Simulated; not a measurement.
Antifluorite Na₂Se, treated with PBE0 (PAW).

Run with plane-wave cutoff 460 eV, 6×6×6 k mesh, Fermi–Dirac smearing 0.01 eV, scalar-relativistic PAW data made under PBE.

Properties against volume:

```csv
V (Å³/atom),P (GPa),direct gap at Γ (eV)
24.890,1.46,3.786
25.545,0.68,3.700
26.009,0.19,3.642
26.855,-0.60,3.541
27.510,-1.13,3.468
```

A straight line through the gaps at Γ against ln V gives a volume deformation potential dE_g(Γ)/d ln V of -3.2 eV: the gap at Γ widens under compression.

Spin–orbit coupling is not included.

The program is a first-principles code.
